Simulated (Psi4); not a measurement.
# TPSS/def2-SVPD run of CH4FSi− (SMILES C[SiH-]F)

What is the vertical ionisation energy of CH4FSi− at TPSS/def2-SVPD? 

Program for the calculation: Psi4 1.11.

### Step 1. Starting point

CH4FSi−: 7 atoms, total charge -1, spin state singlet. SMILES: `C[SiH-]F`. The coordinates come from a GFN2-xTB relaxation.

Bond lengths: C1–Si2 1.920 Å, Si2–F3 1.726 Å, C1–H4 1.095 Å, C1–H5 1.096 Å, C1–H6 1.098 Å, Si2–H7 1.522 Å. Angles: C1–Si2–F3 98.7°, C1–Si2–H7 99.7°, F3–Si2–H7 94.5°, Si2–C1–H4 111.2°, Si2–C1–H5 109.2°, Si2–C1–H6 115.2°, H4–C1–H5 106.6°, H4–C1–H6 106.9°, H5–C1–H6 107.3°.

### Step 2. Energy and gradient at TPSS/def2-SVPD

Input file ch4fsi.in:

```
memory 1600 mb

molecule {
  -1 1
  C
  Si 1 1.920355
  F 2 1.725611 1 98.71484
  H 1 1.09491 2 111.19607 3 -75.72524
  H 1 1.095735 4 106.60754 2 118.98279
  H 1 1.097955 4 106.9487 5 114.48743
  H 2 1.522105 3 94.49059 1 100.49711
  units angstrom
  symmetry c1
  no_reorient
  no_com
}

set basis def2-SVPD
set puream true
set e_convergence 1e-09
set d_convergence 1e-08
set scf_type pk
set dft_radial_points 99
set dft_spherical_points 590

result = gradient("tpss")
```

On the command line:

```bash
$ psi4 ch4fsi.in ch4fsi.out -n 1
```

ch4fsi.out, shortened:

```text
[...]
  Running in c1 symmetry.
[...]
  Nuclear repulsion =  103.448318564664390
[...]
  Multiplicity = 1
[...]
  Nalpha       = 17
  Nbeta        = 17
[...]
    Number of basis functions: 99
[...]
   @RKS iter   1:  -429.34488873290081   -2.25355e-01   8.80020e-03 ADIIS/DIIS
[...]
   @RKS iter  12:  -429.75139312870238   -2.27374e-13   3.97434e-09 DIIS
[...]
    Orbital Energies [Eh]
    ---------------------
    Doubly Occupied:
       1A    -65.453966     2A    -24.175737     3A     -9.800226
       4A     -4.889152     5A     -3.271775     6A     -3.267810
       7A     -3.264001     8A     -0.832076     9A     -0.450005
      10A     -0.246600    11A     -0.188053    12A     -0.182207
      13A     -0.150003    14A     -0.143026    15A     -0.125693
      16A     -0.062498    17A      0.048584
[...]
  @RKS Final Energy:  -429.75139312870238
   => Energetics <=
    Nuclear Repulsion Energy =            103.4483185646643904
    One-Electron Energy =                -807.2018384112716376
    Two-Electron Energy =                 312.5111156477422583
    DFT Exchange-Correlation Energy =     -38.5089889298373862
    Empirical Dispersion Energy =           0.0000000000000000
    VV10 Nonlocal Energy =                  0.0000000000000000
    Total Energy =                       -429.7513931287023752
[...]
 Multipole Moments:
 ------------------------------------------------------------------------------------
     Multipole            Electronic (a.u.)      Nuclear  (a.u.)        Total (a.u.)
 ------------------------------------------------------------------------------------
 L = 1.  Multiply by 2.5417464519 to convert [e a0] to [Debye]
 Dipole X            :          1.1030003           -1.2971559           -0.1941556
 Dipole Y            :         -3.7535959            3.2661963           -0.4873995
 Dipole Z            :          4.5656529           -5.4398982           -0.8742453
 Magnitude           :                                                    1.0195879
[...]
  -Total Gradient:
     Atom            X                  Y                   Z
    ------   -----------------  -----------------  -----------------
       1        0.003894558265     0.001984431282     0.004290733398
       2       -0.012722031693    -0.012241330750    -0.015509795032
       3       -0.001269955691     0.014565281554    -0.001127728458
       4       -0.007842107424     0.001368276711     0.002100839734
       5        0.001770108210    -0.008909807442     0.003224141048
       6        0.006388721034     0.005749355674     0.003355949496
       7        0.009783884699    -0.002521852743     0.003590374193
[...]
```

Wall time 56 s (1 thread of AMD EPYC 7R43 (Zen 3), shared host); peak memory 0.77 GiB.

### Step 3. Doublet neutral CH4FSi: a single-point energy at UTPSS/def2-SVPD

Input file ch4fsi.xyz:

```xyz
7
CH4FSi
C     -0.619000     0.374770    -0.292140
Si     0.995600    -0.664820    -0.301260
F      0.619160    -1.743790     0.991740
H     -1.448800    -0.178770    -0.743640
H     -0.473380     1.273380    -0.902000
H     -0.956350     0.705050     0.699130
H      1.882770     0.234180     0.548170
```

Input file calc.py:

```python
import psi4

psi4.set_memory(1600000000)
psi4.set_num_threads(1)
psi4.set_output_file('output.dat', False)

with open('ch4fsi.xyz') as f:
    atoms = ''.join(f.readlines()[2:])
geom = psi4.geometry('0 2\n' + atoms + 'symmetry c1\nno_reorient\nno_com')

psi4.set_options({
    'basis': 'def2-SVPD',
    'reference': 'uks',
    'puream': True,
    'e_convergence': 1e-09,
    'd_convergence': 1e-08,
    'scf_type': 'pk',
    'dft_radial_points': 99,
    'dft_spherical_points': 590,
    'maxiter': 200,
})

e_tot, wfn = psi4.energy('tpss', return_wfn=True)
psi4.oeprop(wfn, 'QUADRUPOLE', 'MULLIKEN_CHARGES', 'MAYER_INDICES', title='TPSS')
print(f'total energy {e_tot:.8f} hartree = {e_tot * 27.211386:.5f} eV')
```

On the command line:

```bash
$ python calc.py
```

output.dat, shortened:

```text
[...]
  Running in c1 symmetry.
[...]
  Nuclear repulsion =  103.448327172703586
[...]
  Multiplicity = 2
[...]
  Nalpha       = 17
  Nbeta        = 16
[...]
    Number of basis functions: 99
[...]
   @UKS iter   1:  -429.36941908286946   -2.49884e-01   8.18321e-03 DIIS/ADIIS
[...]
   @UKS iter  14:  -429.69632421536784   -3.97904e-13   6.23292e-09 DIIS
[...]
   @S^2 Observed:                7.521279906E-01
[...]
  @UKS Final Energy:  -429.69632421536784
   => Energetics <=
    Nuclear Repulsion Energy =            103.4483271727035856
    One-Electron Energy =                -799.5021840834090199
    Two-Electron Energy =                 304.6242070885227804
    DFT Exchange-Correlation Energy =     -38.2666743931851698
    Empirical Dispersion Energy =           0.0000000000000000
    VV10 Nonlocal Energy =                  0.0000000000000000
    Total Energy =                       -429.6963242153678380
[...]
 Multipole Moments:
 ------------------------------------------------------------------------------------
     Multipole            Electronic (a.u.)      Nuclear  (a.u.)        Total (a.u.)
 ------------------------------------------------------------------------------------
 L = 1.  Multiply by 2.5417464519 to convert [e a0] to [Debye]
 Dipole X            :        -28.0341144           27.9699876           -0.0641269
 Dipole Y            :         39.6711153          -39.1534813            0.5176341
 Dipole Z            :         -5.5486718            4.8317273           -0.7169445
 Magnitude           :                                                    0.8866040
 L = 2.  Multiply by 1.3450342976 to convert [e a0^2] to [Debye ang]
 Quadrupole XX       :       -113.2545840           94.3075628          -18.9470212
 Quadrupole XY       :         74.9830343          -74.8236149            0.1594194
[...]
  Mulliken Charges: (a.u.)
   Center  Symbol    Alpha    Beta     Spin     Total
       1     C     3.09145  3.02649  0.06496 -0.11795
       2    SI     7.03899  6.22184  0.81716  0.73917
       3     F     4.83173  4.79163  0.04011 -0.62336
       4     H     0.49875  0.50514 -0.00639 -0.00389
       5     H     0.49480  0.50442 -0.00962  0.00078
       6     H     0.50485  0.48702  0.01782  0.00813
       7     H     0.53942  0.46347  0.07595 -0.00289
   Total alpha = 17.00000, Total beta = 16.00000, Total charge = -0.00000
  Mayer Bond Indices:
[...]
```

Standard output:

```text
total energy -429.69632422 hartree = -11692.63254 eV
```

It took 1.9 min on 1 thread of AMD EPYC 7R43 (Zen 3), shared host; peak memory 0.77 GiB.

### Step 4. Outcome

At TPSS/def2-SVPD:

| quantity | value |
| --- | --- |
| singlet CH4FSi−: total energy | -429.75139 Eh |
| singlet CH4FSi−: HOMO energy | 1.32 eV |
| singlet CH4FSi−: LUMO energy | 4.42 eV |
| singlet CH4FSi−: HOMO–LUMO gap (to an unbound level, set by the basis) | 3.10 eV |
| singlet CH4FSi−: largest force on an atom | 1.208 eV/Å |
| doublet neutral CH4FSi: total energy | -429.69632 Eh |
| doublet neutral CH4FSi: dipole moment | 2.25 D |
| doublet neutral CH4FSi: HOMO energy (highest over α and β) | -6.26 eV |
| doublet neutral CH4FSi: LUMO energy (lowest over α and β) | -4.34 eV |
| doublet neutral CH4FSi: ⟨S²⟩ | 0.752 |
| vertical ionisation energy (to the doublet neutral) | 1.499 eV |

**Reading.** Removing an electron at fixed nuclei costs 1.50 eV (35 kcal/mol). The largest force (singlet CH4FSi−) is 1.21 eV/Å: the shape isn't a stationary point for this species at this level. The HOMO (singlet CH4FSi−) lies at positive energy, 1.32 eV, as semi-local functionals often give for anions; only total energies tell whether the electron is bound.
